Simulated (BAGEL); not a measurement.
# C4H9ClO (2-chloroethyl ethyl ether): HF/3-21G (density fitting with cc-pvqz-jkfit)

What is the vertical ionisation energy of C4H9ClO (2-chloroethyl ethyl ether) at HF/3-21G (density fitting with cc-pvqz-jkfit)? 

Program for the calculation: BAGEL 1.2.2.

1 further run of the same task is left out (set aside as unsound or not needed). Runs told in other sessions of the task aren't counted.

**1. The system as given**

The species is C4H9ClO (15 atoms), meant as a singlet with charge 0. SMILES: `CCOCCCl`. The shape is that of a PBE0-D4/def2-TZVP optimisation. This is one conformer, not always the lowest.

Bond lengths: C1–C2 1.507 Å, C2–O3 1.411 Å, O3–C4 1.402 Å, C4–C5 1.517 Å, C5–Cl6 1.780 Å, C1–H7 1.092 Å, C1–H8 1.092 Å, C1–H9 1.092 Å, C2–H10 1.099 Å, C2–H11 1.100 Å, C4–H12 1.098 Å, C4–H13 1.092 Å, C5–H14 1.089 Å, C5–H15 1.089 Å. Some angles: C1–C2–O3 108.5°, C2–O3–C4 114.3°, O3–C4–C5 111.3°, C4–C5–Cl6 109.9°, C1–C2–H10 110.2°, C1–C2–H11 110.7°, O3–C2–H10 110.9°, O3–C2–H11 109.5°, C2–C1–H7 110.6°, C2–C1–H8 110.5°.

**2. The energy at HF/3-21G (density fitting with cc-pvqz-jkfit)**

The input, input.json:

```json
{ "bagel": [

{
  "title": "molecule",
  "basis": "3-21g",
  "df_basis": "cc-pvqz-jkfit",
  "angstrom": true,
  "geometry": [
    { "atom": "C", "xyz": [       0.446910,      -2.343120,      -0.072080 ] },
    { "atom": "C", "xyz": [       0.664010,      -0.853380,      -0.015630 ] },
    { "atom": "O", "xyz": [      -0.448870,      -0.216840,      -0.605540 ] },
    { "atom": "C", "xyz": [      -0.352230,       1.181190,      -0.659050 ] },
    { "atom": "C", "xyz": [      -0.804940,       1.814990,       0.643150 ] },
    { "atom": "Cl", "xyz": [      -0.701940,       3.587860,       0.523300 ] },
    { "atom": "H", "xyz": [      -0.452990,      -2.621690,       0.479450 ] },
    { "atom": "H", "xyz": [       0.331820,      -2.674280,      -1.105750 ] },
    { "atom": "H", "xyz": [       1.298130,      -2.867000,       0.367880 ] },
    { "atom": "H", "xyz": [       0.793480,      -0.528730,       1.026570 ] },
    { "atom": "H", "xyz": [       1.577870,      -0.572640,      -0.559900 ] },
    { "atom": "H", "xyz": [       0.671920,       1.501350,      -0.892950 ] },
    { "atom": "H", "xyz": [      -1.001940,       1.520450,      -1.469010 ] },
    { "atom": "H", "xyz": [      -0.179950,       1.514470,       1.482950 ] },
    { "atom": "H", "xyz": [      -1.841280,       1.557350,       0.856610 ] }
  ]
},

{
  "title": "hf",
  "charge": 0
},

{
  "title": "print",
  "file": "orbitals.molden",
  "orbitals": true
}

]}
```

Command:

```bash
$ BAGEL_NUM_THREADS=1 BAGEL input.json > input.out
```

The log of the run:

```text
* using 1 threads per process

  ===============================================================
  ===============================================================

  *** Geometry ***

  { "atom" : "C", "xyz" : [      0.844538,     -4.427855,     -0.136211 ] },
  { "atom" : "C", "xyz" : [      1.254797,     -1.612654,     -0.029536 ] },
  { "atom" : "O", "xyz" : [     -0.848241,     -0.409768,     -1.144305 ] },
  { "atom" : "C", "xyz" : [     -0.665618,      2.232126,     -1.245424 ] },
  { "atom" : "C", "xyz" : [     -1.521116,      3.429834,      1.215377 ] },
  { "atom" : "Cl", "xyz" : [     -1.326474,      6.780073,      0.988894 ] },
  { "atom" : "H", "xyz" : [     -0.856027,     -4.954276,      0.906029 ] },
  { "atom" : "H", "xyz" : [      0.627049,     -5.053657,     -2.089565 ] },
  { "atom" : "H", "xyz" : [      2.453110,     -5.417845,      0.695192 ] },
  { "atom" : "H", "xyz" : [      1.499460,     -0.999155,      1.939936 ] },
  { "atom" : "H", "xyz" : [      2.981742,     -1.082133,     -1.058058 ] },
  { "atom" : "H", "xyz" : [      1.269745,      2.837140,     -1.687431 ] },
  { "atom" : "H", "xyz" : [     -1.893392,      2.873234,     -2.776027 ] },
  { "atom" : "H", "xyz" : [     -0.340056,      2.861934,      2.802369 ] },
  { "atom" : "H", "xyz" : [     -3.479515,      2.942965,      1.618758 ] },

  Number of auxiliary basis functions:     1137

  Since a DF basis is specified, we compute 2- and 3-index integrals:
    o Being stored without compression. Storage requirement is 0.053 GB

  Number of basis functions:       76
  Number of electrons      :       58

    * METHOD: MOLECULE                             1.60

  *** RHF ***

  === Nuclear Repulsion ===
   294.6779318045

      * DIIS with orbital gradients will be used.

  === RHF iteration (3-21g) ===
      0       -687.46788963          0.01403077           0.25
      1       -687.55444294          0.00620437           0.24
      2       -687.56971119          0.00170476           0.24
      3       -687.57110038          0.00024464           0.24
      4       -687.57114082          0.00006861           0.25
      5       -687.57114519          0.00001444           0.26
      6       -687.57114543          0.00000596           0.24
      7       -687.57114546          0.00000148           0.24
      8       -687.57114546          0.00000031           0.24
      9       -687.57114546          0.00000013           0.25
     10       -687.57114546          0.00000005           0.24
     11       -687.57114546          0.00000002           0.24
     12       -687.57114546          0.00000000           0.26
    * SCF iteration converged.

    * Permanent dipole moment:
           (   -0.491084,     0.783335,    -0.226517) a.u.

    * METHOD: HF                                   3.69

    * METHOD: PRINT                                0.01

  ===============================================================
```

Run time: 5.7 s. Hardware: 1 thread of Arm Neoverse V2, shared host; peak memory 0.24 GiB.

**3. The doublet cation**

The input, hf.json:

```json
{ "bagel" : [

{
  "title" : "molecule",
  "basis" : "3-21g",
  "df_basis" : "cc-pvqz-jkfit",
  "angstrom" : "true",
  "geometry" : [
    { "atom" : "C", "xyz" : [    0.446910,   -2.343120,   -0.072080 ] },
    { "atom" : "C", "xyz" : [    0.664010,   -0.853380,   -0.015630 ] },
    { "atom" : "O", "xyz" : [   -0.448870,   -0.216840,   -0.605540 ] },
    { "atom" : "C", "xyz" : [   -0.352230,    1.181190,   -0.659050 ] },
    { "atom" : "C", "xyz" : [   -0.804940,    1.814990,    0.643150 ] },
    { "atom" : "Cl", "xyz" : [   -0.701940,    3.587860,    0.523300 ] },
    { "atom" : "H", "xyz" : [   -0.452990,   -2.621690,    0.479450 ] },
    { "atom" : "H", "xyz" : [    0.331820,   -2.674280,   -1.105750 ] },
    { "atom" : "H", "xyz" : [    1.298130,   -2.867000,    0.367880 ] },
    { "atom" : "H", "xyz" : [    0.793480,   -0.528730,    1.026570 ] },
    { "atom" : "H", "xyz" : [    1.577870,   -0.572640,   -0.559900 ] },
    { "atom" : "H", "xyz" : [    0.671920,    1.501350,   -0.892950 ] },
    { "atom" : "H", "xyz" : [   -1.001940,    1.520450,   -1.469010 ] },
    { "atom" : "H", "xyz" : [   -0.179950,    1.514470,    1.482950 ] },
    { "atom" : "H", "xyz" : [   -1.841280,    1.557350,    0.856610 ] }
  ]
},
{ "title" : "uhf", "charge" : 1, "nopen" : 1 },
{ "title" : "print", "file" : "orbitals.molden", "orbitals" : "true" }

]}
```

Command:

```bash
$ BAGEL_NUM_THREADS=1 BAGEL hf.json > hf.out
```

The log of the run:

```text
* using 1 threads per process

  ===============================================================
  ===============================================================

  *** Geometry ***

  { "atom" : "C", "xyz" : [      0.844538,     -4.427855,     -0.136211 ] },
  { "atom" : "C", "xyz" : [      1.254797,     -1.612654,     -0.029536 ] },
  { "atom" : "O", "xyz" : [     -0.848241,     -0.409768,     -1.144305 ] },
  { "atom" : "C", "xyz" : [     -0.665618,      2.232126,     -1.245424 ] },
  { "atom" : "C", "xyz" : [     -1.521116,      3.429834,      1.215377 ] },
  { "atom" : "Cl", "xyz" : [     -1.326474,      6.780073,      0.988894 ] },
  { "atom" : "H", "xyz" : [     -0.856027,     -4.954276,      0.906029 ] },
  { "atom" : "H", "xyz" : [      0.627049,     -5.053657,     -2.089565 ] },
  { "atom" : "H", "xyz" : [      2.453110,     -5.417845,      0.695192 ] },
  { "atom" : "H", "xyz" : [      1.499460,     -0.999155,      1.939936 ] },
  { "atom" : "H", "xyz" : [      2.981742,     -1.082133,     -1.058058 ] },
  { "atom" : "H", "xyz" : [      1.269745,      2.837140,     -1.687431 ] },
  { "atom" : "H", "xyz" : [     -1.893392,      2.873234,     -2.776027 ] },
  { "atom" : "H", "xyz" : [     -0.340056,      2.861934,      2.802369 ] },
  { "atom" : "H", "xyz" : [     -3.479515,      2.942965,      1.618758 ] },

  Number of auxiliary basis functions:     1137

  Since a DF basis is specified, we compute 2- and 3-index integrals:
    o Being stored without compression. Storage requirement is 0.053 GB

  Number of basis functions:       76
  Number of electrons      :       58

    * METHOD: MOLECULE                             1.59

  *** Open-shell HF ***

  === Nuclear Repulsion ===
   294.6779318045

      * DIIS with orbital gradients will be used.

  === UHF iteration (3-21g) ===
      0       -687.07652735          0.02557855           0.49
      1       -687.18775657          0.01346937           0.49
      2       -687.21542879          0.00691780           0.51
      3       -687.22898633          0.00394193           0.49
      4       -687.23878057          0.00236840           0.50
      5       -687.24473847          0.00082831           0.49
      6       -687.24539642          0.00030976           0.52
      7       -687.24549372          0.00020306           0.49
      8       -687.24553957          0.00017444           0.49
      9       -687.24560822          0.00013676           0.49
     10       -687.24567303          0.00008243           0.49
     11       -687.24570187          0.00003494           0.49
     12       -687.24570560          0.00001603           0.50
     13       -687.24570665          0.00000847           0.49
     14       -687.24570687          0.00000490           0.51
     15       -687.24570691          0.00000279           0.49
     16       -687.24570691          0.00000143           0.49
     17       -687.24570691          0.00000080           0.49
     18       -687.24570692          0.00000065           0.49
     19       -687.24570692          0.00000052           0.51
     20       -687.24570692          0.00000035           0.50
     21       -687.24570692          0.00000016           0.49
     22       -687.24570692          0.00000008           0.49
     23       -687.24570692          0.00000005           0.51
     24       -687.24570692          0.00000003           0.50
     25       -687.24570692          0.00000001           0.52
     26       -687.24570692          0.00000001           0.56
    * SCF iteration converged.

    * S^2 (UHF) is 0.7611

    * Permanent dipole moment:
           (   -0.819550,     2.070576,     0.371218) a.u.

    * METHOD: UHF                                 13.92

    * METHOD: PRINT                                0.01

  ===============================================================
```

Wall time 16 s (1 thread of Arm Neoverse V2, shared host); peak memory 0.24 GiB.

**4. What came out**

At HF/3-21G (density fitting with cc-pvqz-jkfit):

```
                                          quantity          value
                     singlet C4H9ClO: total energy  -687.57115 Eh
                    singlet C4H9ClO: dipole moment         2.42 D
                      singlet C4H9ClO: HOMO energy      -11.24 eV
                      singlet C4H9ClO: LUMO energy        5.39 eV
                    singlet C4H9ClO: HOMO–LUMO gap       16.64 eV
                      doublet cation: total energy  -687.24571 Eh
                              doublet cation: ⟨S²⟩          0.761
vertical ionisation energy (to the doublet cation)       8.856 eV
```

**Reading.** Removing an electron at fixed nuclei costs 8.86 eV (854 kJ/mol). The negative HOMO energy of the first species, 11.24 eV, lies 2.39 eV above that difference.
